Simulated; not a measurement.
System: CN, charge 1, singlet. A triplet may lie lower; no result for it is given here. CN+ (parent SMILES [C]#N, singlet).
B3LYP-D3(BJ)/def2-TZVP minimum from the program:
```xyz
2

C      0.0000     0.0000    -0.6312
N      0.0000     0.0000     0.5411
```
Charge +1, spin multiplicity 1.

Total energies in aug-cc-pVTZ, 8 correlated electrons, 2 frozen orbitals. Open shells are spin-unrestricted; no spin-orbit coupling. Cores are frozen in correlated methods. No relativity. The T1 diagnostic of CN+ (parent SMILES [C]#N, singlet) is 0.071 at CCSD and 0.075 at CCSDT in this basis. The restricted determinant of CN+ (parent SMILES [C]#N, singlet) is unstable towards broken spin symmetry in at least one set run. It is also not the lowest restricted solution: the HF row and all correlated rows use a saddle point, while another restricted determinant lies at -91.65784 Eh.

| method | program | energy (Eh) | minus CCSDT(Q) (mEh) |
|---|---|---|---|
| HF | unnamed code | -91.64135 | 426.50 |
| MP2 | unnamed code | -92.04022 | 27.63 |
| CCSD | unnamed code | -92.02699 | 40.86 |
| CCSD(T) | unnamed code | -92.06774 | 0.11 |
| CCSDT(Q) | unnamed code | -92.06785 | 0.00 |

Rough core times of the program's runs on a shared machine: CCSD(T) under 20 s, CCSDT(Q) 70 s.
